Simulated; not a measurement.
The input, for the program:

```yaml
crystal:
  periodic: [false, false, false]
  atoms:
    - {symbol: Li, position_ang: [0.000000, 0.000000, 0.000000]}
    - {symbol: Be, position_ang: [0.000000, 0.000000, 8.622000]}
basis:
  gaussian: {orbitals: cc-pCVTZ, fitting: {mean_field: def2-universal-jkfit}}
total_charge: 1
magnetization: {spin_polarized: true, initial_magnetization: 0}
correlation: {method: ccsdt_q_b, electrons: outside_noble_gas}
```

```sh
$ dft run in.yaml --threads 1 --pin off --events-out ev --progress --plain --max-ram 2393MiB
```

Output:

```
102 factors; integrals over basis functions are off by at most 9.2e0 eV
mean field evaluation 1: about -593.4093 eV, gradient 1.7e0 eV
mean field evaluation 2: about -593.4646 eV, gradient 4.3e-1 eV
mean field evaluation 4: about -593.4692 eV, gradient 7.8e-5 eV
mean field evaluation 8: about -593.4732 eV, gradient 3.8e-1 eV
mean field evaluation 16: about -593.3676 eV, gradient 1.4e0 eV
mean field evaluation 32: about -593.4638 eV, gradient 3.1e-1 eV
mean field evaluation 64: about -590.7926 eV, gradient 3.2e-1 eV
mean field evaluation 96: about -590.0192 eV, gradient 9.3e-4 eV
mean field -593.47921644 eV, -21.8099589294 hartree, gradient 9.7e-7 eV, S^2 0.138588; 9 other end points of the search recorded, 0 dependent functions left out
determinant -593.47921644 eV, -21.8099589294 hartree, with singles and doubles -594.73105357 eV, -21.8559630955 hartree
determinant -590.79508065 eV, -21.7113187587 hartree, with no singles and doubles
determinant -590.01922158 eV, -21.6828064636 hartree, with singles and doubles -591.95074636 eV, -21.7537886902 hartree
determinant -593.47921644 eV, -21.8099589294 hartree, with singles and doubles -594.71090185 eV, -21.8552225335 hartree
determinant -593.46919834 eV, -21.8095907711 hartree, with singles and doubles -594.71674312 eV, -21.8554371963 hartree
determinant -593.47921644 eV, -21.8099589294 hartree, with singles and doubles -594.71667071 eV, -21.8554345353 hartree
determinant -593.46919834 eV, -21.8095907711 hartree, with singles and doubles -594.71683099 eV, -21.8554404254 hartree
2 core orbitals not correlated: weight in the atoms' cores, before any rotation towards them, 1.000 or more for the frozen orbitals, at most 0.000 for the correlated occupied ones
reference -593.46919834 eV, -21.8095907711 hartree; 1, 1 occupied and 83, 83 virtual orbitals, 102 factors
second order -0.77050433 eV of doubles, -0.00000000 eV of singles
cycle   1  -0.99926372 eV  change   -2.3e-1 eV  update   7.2e-2
cycle   2  -1.23484038 eV  change   -2.4e-1 eV  update   4.0e-2
cycle   3  -1.24518281 eV  change   -1.0e-2 eV  update   4.8e-3
cycle   4  -1.24866387 eV  change   -3.5e-3 eV  update   8.1e-4
cycle   5  -1.24754487 eV  change    1.1e-3 eV  update   2.3e-4
cycle   6  -1.24747656 eV  change    6.8e-5 eV  update   1.5e-4
cycle   7  -1.24767967 eV  change   -2.0e-4 eV  update   5.3e-5
cycle   8  -1.24767752 eV  change    2.2e-6 eV  update   2.4e-5
cycle   9  -1.24763624 eV  change    4.1e-5 eV  update   1.1e-5
cycle  10  -1.24763152 eV  change    4.7e-6 eV  update   3.4e-6
cycle  11  -1.24763282 eV  change   -1.3e-6 eV  update   1.3e-6
cycle  12  -1.24763293 eV  change   -1.1e-7 eV  update   7.2e-7
cycle  13  -1.24763291 eV  change    2.1e-8 eV  update   4.3e-7
cycle  14  -1.24763301 eV  change   -1.0e-7 eV  update   1.1e-7
perturbative correction 0.00000000 eV, 0.0000000000 hartree
Total energy: -594.71683135 eV, -21.8554404385 hartree
```

Ran on 1 thread of Arm Neoverse N1, shared host: 9.5 s wall, 0.38 GiB peak host memory.
